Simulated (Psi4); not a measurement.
# CH6N+ (methanamine, conjugate acid) at HF/pcseg-2 (sweep point 3)

What is the vertical electron affinity of CH6N+ (methanamine, conjugate acid) at HF/pcseg-2 (sweep point 3)? 

Program for the calculation: Psi4 1.11.

## 1. The system as given

CH6N+ has 8 atoms, charge +1, and is taken as a singlet. As SMILES, `C[NH3+]`. The shape is that of a PBE0-D4/def2-TZVP optimisation.

Bond lengths: C1–N2 1.497 Å, C1–H3 1.087 Å, C1–H4 1.088 Å, C1–H5 1.087 Å, N2–H6 1.023 Å, N2–H7 1.023 Å, N2–H8 1.023 Å. Some angles: C1–N2–H6 111.4°, C1–N2–H7 111.4°, C1–N2–H8 111.4°, N2–C1–H3 108.5°, N2–C1–H4 108.5°, N2–C1–H5 108.5°, H6–N2–H7 107.4°, H6–N2–H8 107.4°, H7–N2–H8 107.4°, H3–C1–H4 110.4°.

## 2. A single-point energy at HF/pcseg-2 (sweep point 3)

The input, ch6n.inp:

```
memory 1600 MB

molecule {
  1 1
  C     -0.225100     0.293000    -0.663400
  N      0.218700    -0.284600     0.644500
  H     -0.041000    -0.440800    -1.444600
  H     -1.286800     0.519400    -0.597800
  H      0.345600     1.199300    -0.851500
  H      0.065500     0.371300     1.413900
  H      1.214900    -0.515300     0.632300
  H     -0.291800    -1.142300     0.866700
  symmetry c1
}

set {
  basis     pcseg-2
  reference rhf
  puream    true
  scf_type  pk
}

energy("hf")
print_variables()
```

Started as:

```sh
$ psi4 -n 1 ch6n.inp ch6n.out
```

ch6n.out (excerpt; [...] marks lines left out):

```text
[...]
  Running in c1 symmetry.
[...]
  Nuclear repulsion =   47.967518291850354
[...]
  Multiplicity = 1
[...]
  Nalpha       = 9
  Nbeta        = 9
[...]
    Number of basis functions: 144
[...]
   @RHF iter   1:   -95.54027238385521   -7.73586e-02   2.33873e-03 ADIIS/DIIS
[...]
   @RHF iter   7:   -95.61592580550270   -1.81512e-07   6.69799e-07 DIIS
[...]
  @RHF Final Energy:   -95.61592580550270
   => Energetics <=
    Nuclear Repulsion Energy =             47.9675182918503538
    One-Electron Energy =                -218.1562773070133403
    Two-Electron Energy =                  74.5728332096602884
    Total Energy =                        -95.6159258055026982
[...]
 Multipole Moments:
 ------------------------------------------------------------------------------------
     Multipole            Electronic (a.u.)      Nuclear  (a.u.)        Total (a.u.)
 ------------------------------------------------------------------------------------
 L = 1.  Multiply by 2.5417464519 to convert [e a0] to [Debye]
 Dipole X            :          0.3140503           -0.0591378            0.2549125
 Dipole Y            :         -0.4084368            0.0767526           -0.3316841
 Dipole Z            :          0.9251245           -0.1740875            0.7510370
 Magnitude           :                                                    0.8596810
[...]
```

Wall time 7.5 s (1 thread of AMD EPYC 7B13 (Zen 3), shared host); peak memory 1 GiB.

## 3. Doublet neutral CH6N

The input, calc.dat:

```
memory 1.6 GB

molecule m {
  0 2
  C     -0.225100     0.293000    -0.663400
  N      0.218700    -0.284600     0.644500
  H     -0.041000    -0.440800    -1.444600
  H     -1.286800     0.519400    -0.597800
  H      0.345600     1.199300    -0.851500
  H      0.065500     0.371300     1.413900
  H      1.214900    -0.515300     0.632300
  H     -0.291800    -1.142300     0.866700
  symmetry c1
}

set basis pcseg-2
set reference uhf
set puream true
set scf_type pk
set maxiter 150

energy_value, wavefunction = energy("scf", return_wfn=True)
print_variables()
```

Started as:

```sh
$ psi4 calc.dat calc.out -n 1
```

calc.out (excerpt; [...] marks lines left out):

```text
[...]
  Running in c1 symmetry.
[...]
  Nuclear repulsion =   47.967518291850354
[...]
  Multiplicity = 2
[...]
  Nalpha       = 10
  Nbeta        = 9
[...]
    Number of basis functions: 144
[...]
   @UHF iter   1:   -95.61220420007311   -1.49290e-01   2.88584e-03 DIIS/ADIIS
[...]
   @UHF iter   9:   -95.73127810054237   -1.31866e-07   6.34171e-07 DIIS
[...]
   @S^2 Observed:                7.515740240E-01
[...]
  @UHF Final Energy:   -95.73127810054237
[...]
 Multipole Moments:
 ------------------------------------------------------------------------------------
     Multipole            Electronic (a.u.)      Nuclear  (a.u.)        Total (a.u.)
 ------------------------------------------------------------------------------------
 L = 1.  Multiply by 2.5417464519 to convert [e a0] to [Debye]
 Dipole X            :         -0.2325582           -0.0591378           -0.2916960
 Dipole Y            :          0.3025106            0.0767526            0.3792632
 Dipole Z            :         -0.6846654           -0.1740875           -0.8587529
 Magnitude           :                                                    0.9830482
[...]
```

Run time: 8.7 s. Hardware: 1 thread of AMD EPYC 7B13 (Zen 3), shared host; peak memory 1 GiB.

## 4. Outcome

At HF/pcseg-2 (sweep point 3):

| quantity | value |
| --- | --- |
| singlet CH6N+: total energy | -95.61593 Eh |
| singlet CH6N+: HOMO energy | -21.26 eV |
| singlet CH6N+: LUMO energy | -3.00 eV |
| singlet CH6N+: HOMO–LUMO gap | 18.26 eV |
| doublet neutral CH6N: total energy | -95.73128 Eh |
| doublet neutral CH6N: dipole moment | 2.50 D |
| doublet neutral CH6N: HOMO energy (highest over α and β) | -3.29 eV |
| doublet neutral CH6N: LUMO energy (lowest over α and β) | 2.25 eV |
| doublet neutral CH6N: ⟨S²⟩ | 0.752 |
| vertical electron affinity (to the doublet neutral) | 3.139 eV |

At fixed nuclei the extra electron is bound by 3.14 eV (303 kJ/mol). 
